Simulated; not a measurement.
System: solid iodine. Method: PBE (plane waves, PAW).

Settings: plane-wave cutoff 520 eV, 6×6×2 k mesh (along the axes of the cell as run), scalar-relativistic PAW data made under PBE.

Cell (measured lattice):

Space group Cmce (No. 64); a = 7.258 Å, b = 4.783 Å, c = 9.824 Å, α = β = γ = 90.00°

```csv
atom,site,symmetry,x,y,z
I,8f,m..,0.0000,0.1522,0.1215
```
(The calculation used a cell of 4 atoms; values per cell refer to that cell.)

### Question
Give the computed polycrystal shear modulus (Hill average), elastic constant C33, Voigt–Reuss–Hill bulk modulus, Young modulus, elastic constant C11, elastic constant C12, elastic constant C13, elastic constant C44 and elastic constant C66.

### Answer

- polycrystal shear modulus (Hill average) = 6.99 GPa
- elastic constant C33 = 28.9 GPa
- Voigt–Reuss–Hill bulk modulus = 10.0 GPa
- Young modulus = 17.0 GPa
- elastic constant C11 = 15.5 GPa
- elastic constant C12 = 5.73 GPa
- elastic constant C13 = 2.01 GPa
- elastic constant C44 = 18.4 GPa
- elastic constant C66 = 6.28 GPa

Note: the cell isn't this level's own, so it is under stress (1.4 GPa of compression along a), which shifts the stiffness. The stress also makes the stress–strain matrix asymmetric: C12 and C13 are means of two unequal entries (for C13, 2.9 and 1.1 GPa). PBE lacks the dispersion forces that help to bind the I₂ molecules in this crystal.

Elastic constants are with the ions relaxed.

Spin–orbit coupling is not included.

Static lattice: no zero-point or thermal effects.

The result took very roughly 22 core-minutes.

The program is an electronic-structure code.
